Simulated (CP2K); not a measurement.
# PBE0/TZV2P-MOLOPT-PBE0-GTH (core potential) run of BSiH5 (boranylsilane)

Aim: the vertical singlet–triplet gap of BSiH5 (boranylsilane) at PBE0/TZV2P-MOLOPT-PBE0-GTH (core potential), from 2 runs. 

Program for the calculation: CP2K 2026.2.

1 further run of the same task is left out (set aside as unsound or not needed).

### 1 Starting point

BSiH5: 7 atoms, total charge 0, spin state singlet. As SMILES, `B[SiH3]`. The coordinates come from a PBE0-D4/def2-TZVP relaxation.

Bond lengths: B1–Si2 2.010 Å, B1–H3 1.196 Å, B1–H4 1.195 Å, Si2–H5 1.492 Å, Si2–H6 1.492 Å, Si2–H7 1.487 Å. Angles: B1–Si2–H5 108.8°, B1–Si2–H6 108.8°, B1–Si2–H7 115.1°, Si2–B1–H3 118.9°, Si2–B1–H4 123.6°, H5–Si2–H6 107.3°, H5–Si2–H7 108.3°, H6–Si2–H7 108.3°, H3–B1–H4 117.5°.

### 2 The energy at PBE0/TZV2P-MOLOPT-PBE0-GTH (core potential)

mol.inp reads:

```
&FORCE_EVAL
    METHOD QS
    &DFT
        BASIS_SET_FILE_NAME BASIS_MOLOPT_UZH
        BASIS_SET_FILE_NAME BASIS_ADMM_UZH
        POTENTIAL_FILE_NAME POTENTIAL_UZH
        CHARGE 0
        MULTIPLICITY 1
        &QS
            METHOD GPW
            EPS_DEFAULT 1.0E-10
        &END
        &MGRID
            CUTOFF 400
            REL_CUTOFF 50
            NGRIDS 4
        &END
        &POISSON
            PERIODIC NONE
            POISSON_SOLVER MULTIPOLE
        &END
        &SCF
            SCF_GUESS ATOMIC
            EPS_SCF 1.0E-06
            MAX_SCF 100
            ADDED_MOS 5
            &DIAGONALIZATION
                ALGORITHM STANDARD
            &END
            &MIXING
                METHOD DIRECT_P_MIXING
                ALPHA 0.4
            &END
        &END
        &XC
            &XC_FUNCTIONAL
                &PBE
                    SCALE_X 0.75
                    SCALE_C 1.0
                &END
            &END
            &HF
                FRACTION 0.25
                &SCREENING
                    EPS_SCHWARZ 1.0E-09
                    SCREEN_ON_INITIAL_P F
                &END
                &INTERACTION_POTENTIAL
                    POTENTIAL_TYPE COULOMB
                &END
                &MEMORY
                    MAX_MEMORY 1050
                &END
            &END
        &END
        &AUXILIARY_DENSITY_MATRIX_METHOD
            ADMM_TYPE ADMMS
            EXCH_CORRECTION_FUNC PBEX
        &END
        &PRINT
            &MOMENTS
                PERIODIC F
                REFERENCE COM
                MAX_MOMENT 1
            &END
            &MO ON
                ENERGIES T
                OCCUPATION_NUMBERS T
                NDIGITS 6
                &EACH
                    QS_SCF 0
                &END
                ADD_LAST NUMERIC
            &END
            &HIRSHFELD OFF
            &END
        &END
    &END
    &SUBSYS
        &CELL
            ABC [angstrom] 9.6 10.4 9.4
            PERIODIC NONE
        &END
        &COORD
            UNIT bohr
            B     -0.0816362    -2.2468844     0.3860710
            Si     0.1683746     1.4840019    -0.2806243
            H     -2.1278316    -3.1947710     0.5482095
            H      1.7128478    -3.5952040     0.6338141
            H     -1.1640713     2.0662265    -2.6970171
            H     -1.1784332     2.8661476     1.7755867
            H      2.7864012     2.4921708    -0.4525894
        &END
        &TOPOLOGY
            &CENTER_COORDINATES
            &END
        &END
        &KIND B
            BASIS_SET ORB TZV2P-MOLOPT-PBE0-GTH-q3
            BASIS_SET AUX_FIT admm-tzp-q3
            POTENTIAL GTH-PBE0-q3
        &END
        &KIND Si
            BASIS_SET ORB TZV2P-MOLOPT-PBE0-GTH-q4
            BASIS_SET AUX_FIT admm-tzp-q4
            POTENTIAL GTH-PBE0-q4
        &END
        &KIND H
            BASIS_SET ORB TZV2P-MOLOPT-PBE0-GTH-q1
            BASIS_SET AUX_FIT admm-tzp-q1
            POTENTIAL GTH-PBE0-q1
        &END
    &END
&END

&GLOBAL
    PROJECT_NAME mol
    RUN_TYPE ENERGY
    PRINT_LEVEL MEDIUM
&END
```

Command:

```sh
OMP_NUM_THREADS=1 cp2k.psmp -i mol.inp -o mol.out
```

The log of the run:

```text
CP2K| version string:                                       CP2K version 2026.2
[...]
 GLOBAL| Method name                                                        CP2K
[...]
 GLOBAL| Run type                                                         ENERGY
[...]
 DFT| Spin restricted Kohn-Sham (RKS) calculation                            RKS
 DFT| Multiplicity                                                             1
[...]
 DFT| Charge                                                                   0
[...]
 FUNCTIONAL| PBE:
 QS| Method:                                                                 GPW
[...]
 QS| Density cutoff [a.u.]:                                                200.0
[...]
 QS| Relative density cutoff [a.u.]:                                        25.0
[...]
                             - Atoms:                                          7
[...]
                             - Spherical basis functions:                    128
[...]
 Number of electrons:                                                         12
[...]
     1 P_Mix/Diag. 0.40E+00    2.5     3.30715086        -7.6839878848 -7.68E+00
[...]
    15 DIIS/Diag.  0.49E-06    2.0     0.00000042        -9.6586213424 -2.80E-12
  *** SCF run converged in    15 steps ***
[...]
  Overlap energy of the core charge distribution:               0.00000127861870
  Self energy of the core charge distribution:                -23.48506851124690
  Core Hamiltonian energy:                                      6.56579136231493
  Hartree energy:                                              11.23643526380411
  Exchange-correlation energy:                                 -3.05728529404670
  Hartree-Fock Exchange energy:                                -0.91849544184584
  Total energy:                                                -9.65862134240170
[...]
                     Mulliken Population Analysis
 #  Atom  Element  Kind  Atomic population                           Net charge
       1     B        1          2.988325                              0.011675
       2     Si       2          3.762601                              0.237399
       3     H        3          1.027642                             -0.027642
       4     H        3          1.028533                             -0.028533
       5     H        3          1.062609                             -0.062609
       6     H        3          1.062790                             -0.062790
       7     H        3          1.067501                             -0.067501
 # Total charge                             12.000000                 -0.000000
[...]
  Dipole moment [Debye]
    X=  0.1693242E-01 Y= -0.3494862E+00 Z=  0.6108454E-01  Total=      0.3551882
 ENERGY| Total FORCE_EVAL ( QS ) energy [hartree]             -9.658621342401702
[...]
```

It took 32 s on 1 thread of Arm Neoverse V2, shared host; peak memory 0.88 GiB.

### 3 The triplet, same level

mol.inp reads:

```
&GLOBAL
  PROJECT mol
  RUN_TYPE ENERGY
  PRINT_LEVEL MEDIUM
&END GLOBAL
&FORCE_EVAL
  METHOD QUICKSTEP
  &DFT
    BASIS_SET_FILE_NAME BASIS_MOLOPT_UZH
    BASIS_SET_FILE_NAME BASIS_ADMM_UZH
    POTENTIAL_FILE_NAME POTENTIAL_UZH
    CHARGE 0
    MULTIPLICITY 3
    LSD T
    &QS
      METHOD GPW
      EPS_DEFAULT 1.0E-10
    &END QS
    &MGRID
      CUTOFF 400
      REL_CUTOFF 50
      NGRIDS 4
    &END MGRID
    &POISSON
      PERIODIC NONE
      POISSON_SOLVER MULTIPOLE
    &END POISSON
    &SCF
      SCF_GUESS ATOMIC
      EPS_SCF 1.0E-06
      MAX_SCF 80
      ADDED_MOS 5
      &DIAGONALIZATION
        ALGORITHM STANDARD
      &END DIAGONALIZATION
      &MIXING
        METHOD DIRECT_P_MIXING
        ALPHA 0.4
      &END MIXING
    &END SCF
    &XC
      &XC_FUNCTIONAL
        &PBE
          SCALE_X 0.75
          SCALE_C 1.0
        &END PBE
      &END XC_FUNCTIONAL
      &HF
        FRACTION 0.25
        &SCREENING
          EPS_SCHWARZ 1.0E-09
          SCREEN_ON_INITIAL_P F
        &END SCREENING
        &INTERACTION_POTENTIAL
          POTENTIAL_TYPE COULOMB
        &END INTERACTION_POTENTIAL
        &MEMORY
          MAX_MEMORY 1050
        &END MEMORY
      &END HF
    &END XC
    &AUXILIARY_DENSITY_MATRIX_METHOD
      ADMM_TYPE ADMMS
      EXCH_CORRECTION_FUNC PBEX
    &END AUXILIARY_DENSITY_MATRIX_METHOD
    &PRINT
      &MOMENTS
        PERIODIC F
        REFERENCE COM
        MAX_MOMENT 1
      &END MOMENTS
      &MO ON
        ENERGIES T
        OCCUPATION_NUMBERS T
        NDIGITS 6
        &EACH
          QS_SCF 0
        &END EACH
        ADD_LAST NUMERIC
      &END MO
      &HIRSHFELD OFF
      &END HIRSHFELD
    &END PRINT
  &END DFT
  &SUBSYS
    &CELL
      ABC [angstrom] 9.6 10.4 9.4
      PERIODIC NONE
    &END CELL
    &COORD
      B     -0.043200    -1.189000     0.204300
      Si     0.089100     0.785300    -0.148500
      H     -1.126000    -1.690600     0.290100
      H      0.906400    -1.902500     0.335400
      H     -0.616000     1.093400    -1.427200
      H     -0.623600     1.516700     0.939600
      H      1.474500     1.318800    -0.239500
    &END COORD
    &TOPOLOGY
      &CENTER_COORDINATES
      &END CENTER_COORDINATES
    &END TOPOLOGY
    &KIND B
      BASIS_SET ORB TZV2P-MOLOPT-PBE0-GTH-q3
      BASIS_SET AUX_FIT admm-tzp-q3
      POTENTIAL GTH-PBE0-q3
    &END KIND
    &KIND Si
      BASIS_SET ORB TZV2P-MOLOPT-PBE0-GTH-q4
      BASIS_SET AUX_FIT admm-tzp-q4
      POTENTIAL GTH-PBE0-q4
    &END KIND
    &KIND H
      BASIS_SET ORB TZV2P-MOLOPT-PBE0-GTH-q1
      BASIS_SET AUX_FIT admm-tzp-q1
      POTENTIAL GTH-PBE0-q1
    &END KIND
  &END SUBSYS
&END FORCE_EVAL
```

Command:

```sh
OMP_NUM_THREADS=1 cp2k.psmp -i mol.inp > mol.out 2>&1
```

The log of the run:

```text
CP2K| version string:                                       CP2K version 2026.2
[...]
 GLOBAL| Method name                                                        CP2K
[...]
 GLOBAL| Run type                                                         ENERGY
[...]
 DFT| Spin unrestricted (spin-polarized) Kohn-Sham calculation               UKS
 DFT| Multiplicity                                                             3
[...]
 DFT| Charge                                                                   0
[...]
 FUNCTIONAL| PBE:
 QS| Method:                                                                 GPW
[...]
 QS| Density cutoff [a.u.]:                                                200.0
[...]
 QS| Relative density cutoff [a.u.]:                                        25.0
[...]
                             - Atoms:                                          7
[...]
                             - Spherical basis functions:                    128
[...]
 Number of electrons:                                                          7
[...]
     1 P_Mix/Diag. 0.40E+00    5.7     1.91883107        -7.7684942835 -7.77E+00
[...]
    19 DIIS/Diag.  0.82E-06    5.2     0.00000055        -9.5392859518 -1.33E-11
  *** SCF run converged in    19 steps ***
[...]
  Overlap energy of the core charge distribution:               0.00000127861864
  Self energy of the core charge distribution:                -23.48506851124690
  Core Hamiltonian energy:                                      6.59555589616171
  Hartree energy:                                              11.30456196954426
  Exchange-correlation energy:                                 -3.04046791257179
  Hartree-Fock Exchange energy:                                -0.91386867232568
  Total energy:                                                -9.53928595181977
[...]
  Ideal and single determinant S**2 :                    2.000000       2.006799
[...]
                     Mulliken Population Analysis
 #  Atom  Element  Kind  Atomic population (alpha,beta) Net charge  Spin moment
       1     B        1         2.250539     0.976883    -0.227422     1.273657
       2     Si       2         2.050746     1.570374     0.378880     0.480372
       3     H        3         0.531770     0.483914    -0.015684     0.047856
       4     H        3         0.531116     0.486386    -0.017502     0.044731
       5     H        3         0.552406     0.486603    -0.039009     0.065803
       6     H        3         0.552720     0.486905    -0.039625     0.065815
       7     H        3         0.530703     0.508936    -0.039638     0.021767
 # Total charge and spin        7.000000     5.000000     0.000000     2.000000
[...]
  Dipole moment [Debye]
    X=  0.1362780E+00 Y=  0.1717322E+01 Z= -0.3155765E+00  Total=      1.7513866
 ENERGY| Total FORCE_EVAL ( QS ) energy [hartree]             -9.539285951819766
[...]
```

It took 1.7 min on 1 thread of Arm Neoverse V2, shared host; peak memory 1.2 GiB.

### 4 What came out

Level: PBE0/TZV2P-MOLOPT-PBE0-GTH (core potential).

| quantity | value |
| --- | --- |
| singlet: total energy | -9.65862 Eh |
| singlet: dipole moment | 0.36 D |
| singlet: HOMO energy | -8.46 eV |
| singlet: LUMO energy | -2.44 eV |
| singlet: HOMO–LUMO gap | 6.02 eV |
| triplet: total energy | -9.53929 Eh |
| triplet: dipole moment | 1.75 D |
| triplet: HOMO energy (highest over α and β) | -5.27 eV |
| triplet: ⟨S²⟩ | 2.007 |
| vertical energy of the triplet above the singlet | 3.247 eV |

At this shape the triplet lies 3.25 eV (75 kcal/mol) above the singlet.
